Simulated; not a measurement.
A set of related cells and their lattice constants.

Cell A: SiO2 (I-42d), 6 atoms in the cell; this is a cell from a database of computed structures that this text hasn't matched to a measured one, k-point mesh 10×10×10 on the run's own vectors.
```yaml
crystal:
  lattice:
    - [5.02616, 0.00000, 0.00000]
    - [0.00000, 5.02616, 0.00000]
    - [-2.51308, -2.51308, 3.68611]
  atoms:
    - { symbol: Si, position: [0.00000, 0.00000, 0.00000] }
    - { symbol: Si, position: [0.25000, 0.75000, 0.50000] }
    - { symbol: O, position: [0.03253, 0.87500, 0.25000] }
    - { symbol: O, position: [0.62500, 0.96747, 0.75000] }
    - { symbol: O, position: [0.21747, 0.37500, 0.25000] }
    - { symbol: O, position: [0.12500, 0.78253, 0.75000] }
```

Cell B: Si(H2C)2 (I-42d), 14 atoms in the cell; this is a structure built by hand that this text hasn't matched to a measured one, k-point mesh 8×8×8 on the run's own vectors.
```xyz
14
Lattice="5.3180 0.0000 0.0000 0.0000 5.3180 0.0000 -2.6590 -2.6590 4.3054" Properties=species:S:1:pos:R:3 pbc="T T T"
C      0.8308     3.9885     1.0764
C      4.4873     1.3295     1.0764
Si     0.0000     0.0000     0.0000
Si     0.0000     2.6590     2.1527
C      1.3295     1.8283     3.2291
C     -1.3295    -1.8283     3.2291
H      1.5037     3.4366     0.3989
H      1.5037    -0.7775     1.7538
H      3.8143     0.7775     1.7538
H      3.8143     1.8815     0.3989
H      0.7775     1.1553     3.9066
H      1.8815     1.1553     2.5516
H      3.4366    -1.1553     2.5516
H     -0.7775    -1.1553     3.9066
```

Cell C: Si(H2C)4 (C2/c), 26 atoms in the cell; this is a structure built by hand that this text hasn't matched to a measured one, k-point mesh 6×6×6 on the run's own vectors.
```
CELL_PARAMETERS angstrom
      4.88224     0.00000    -4.89172
      4.87137    -6.31847    -0.01093
      0.01087    -6.31847    -4.88079
ATOMIC_POSITIONS crystal
  Si 0.37470 0.87530 0.87530
  Si 0.62530 0.12470 0.12470
  C  0.38333 0.00074 0.57675
  C  0.61667 0.99926 0.42325
  H  0.28261 0.17173 0.51086
  H  0.29663 0.91213 0.57748
  H  0.71739 0.82827 0.48914
  H  0.70337 0.08787 0.42252
  C  0.07696 0.88319 0.04064
  C  0.92304 0.11681 0.95936
  H  0.07733 0.79869 0.21517
  H  0.01242 0.77940 0.03951
  H  0.92267 0.20131 0.78483
  H  0.98758 0.22060 0.96049
  C  0.49921 0.04064 0.88319
  C  0.50079 0.95936 0.11681
  H  0.40881 0.21517 0.79869
  H  0.66868 0.03951 0.77940
  H  0.59119 0.78483 0.20131
  H  0.33132 0.96049 0.22060
  C  0.53917 0.57675 0.00074
  C  0.46083 0.42325 0.99926
  H  0.53480 0.51086 0.17173
  H  0.71376 0.57748 0.91213
  H  0.46520 0.48914 0.82827
  H  0.28624 0.42252 0.08787
```

Cell D: Si(H2C3)4 (I4₁/amd), 42 atoms in the cell; this is a structure built by hand that this text hasn't matched to a measured one, k-point mesh 4×4×4 on the run's own vectors.
```
CELL_PARAMETERS angstrom
     -5.26773    -5.26773     8.09365
     -5.26773     5.26773     8.09365
    -10.53545     0.00000     0.00000
ATOMIC_POSITIONS crystal
  Si 0.00000 0.00000 0.00000
  Si 0.75000 0.75000 0.75000
  C  0.81854 0.81854 0.82706
  C  0.93146 0.93146 0.92294
  C  0.73355 0.96154 0.85140
  C  0.96154 0.73355 0.85140
  C  0.78846 0.01645 0.89860
  C  0.01645 0.78846 0.89860
  H  0.62213 0.03177 0.83339
  H  0.03177 0.62213 0.83339
  H  0.71823 0.12787 0.91661
  H  0.12787 0.71823 0.91661
  C  0.82706 0.53587 0.81854
  C  0.92294 0.21413 0.93146
  C  0.85140 0.45351 0.96154
  C  0.85140 0.45351 0.73355
  C  0.89860 0.29649 0.01645
  C  0.89860 0.29649 0.78846
  H  0.83339 0.51271 0.03177
  H  0.83339 0.51271 0.62213
  H  0.91661 0.23729 0.12787
  H  0.91661 0.23729 0.71823
  C  0.53587 0.82706 0.81854
  C  0.21413 0.92294 0.93146
  C  0.45351 0.85140 0.73355
  C  0.45351 0.85140 0.96154
  C  0.29649 0.89860 0.78846
  C  0.29649 0.89860 0.01645
  H  0.51271 0.83339 0.62213
  H  0.51271 0.83339 0.03177
  H  0.23729 0.91661 0.71823
  H  0.23729 0.91661 0.12787
  C  0.81854 0.81854 0.53587
  C  0.93146 0.93146 0.21413
  C  0.96154 0.73355 0.45351
  C  0.73355 0.96154 0.45351
  C  0.01645 0.78846 0.29649
  C  0.78846 0.01645 0.29649
  H  0.03177 0.62213 0.51271
  H  0.62213 0.03177 0.51271
  H  0.12787 0.71823 0.23729
  H  0.71823 0.12787 0.23729
```

Computed with an electronic-structure code (plane waves, PAW), the program's default PAW set. Each column's cells are at rest at that level. The structures are the rest points that the relaxations reached, not proven lowest. Larger cells are relaxed from a start prepared with the learned potential CHGNet, on a coarser mesh till forces fall under 0.03 eV/Å, which some starts already meet. The meshes named are those of the closing points. Distinct lengths of the conventional cell; for sheets those of the run's cell.

Values (Å):

```json
[
 {"system": "A", "PBE": "5.026, 7.372", "r2SCAN (own geometry)": "4.945, 7.313"},
 {"system": "B", "PBE": "5.318, 8.611", "r2SCAN (own geometry)": "5.262, 8.508"},
 {"system": "C", "PBE": "9.743, 12.637, 6.880", "r2SCAN (own geometry)": "9.389, 12.838, 6.632"},
 {"system": "D", "PBE": "10.535, 16.187", "r2SCAN (own geometry)": "10.450, 16.119"}
]
```

With PBE the first length is lowest for A and highest for D. With r2SCAN (own geometry) the first length is lowest for A and highest for D.

The program is an electronic-structure code.
